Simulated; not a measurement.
Reactions of C$_{2}$H$_{3}$FN$_{2}$, SMILES `FC1N=CN1`.

Program: an electronic-structure code. Geometries: PBE0-D4/def2-TZVP. ΔE: electronic, gas phase. CCSD(T)/CBS is the MP2 limit (def2-TZVPP, def2-QZVPP) plus CCSD(T) − MP2 in def2-TZVPP, frozen cores. This one scheme is used for every species, atoms too. No spin–orbit coupling; open shells (•) take unrestricted orbitals. Spin–orbit coupling would lower the free atoms: a little for C, F. Each species was taken in one conformer, which may not be the lowest.

Order these by ΔE at CCSD(T)/CBS, lowest first. (An estimate is asked.)
A. `FC1N=CN1` → `NC1(F)C=N1`
B. `FC1N=CN1` → 2 C• + F• + 3 H• + 2 N•
C. `FC1N=CN1` → `NC1=NC1F`
D. `FC1N=CN1` → `C=NC(=N)F`
E. `FC1N=CN1` → `FC1=NCN1`

D (-15.0 kcal/mol), E (-3.3 kcal/mol), C (-0.1 kcal/mol), A (+8.4 kcal/mol), B (+761.9 kcal/mol).

Largest T1 diagnostic: 0.014, for `C=NC(=N)F`.

Wall-clock times of runs on species here: PBE0-D4/def2-TZVP vibrational analysis (5 runs), 39 s to 1.8 min each. They ran on 2 threads of various AMD EPYC and Arm Neoverse processors. Shared hosts; development build.
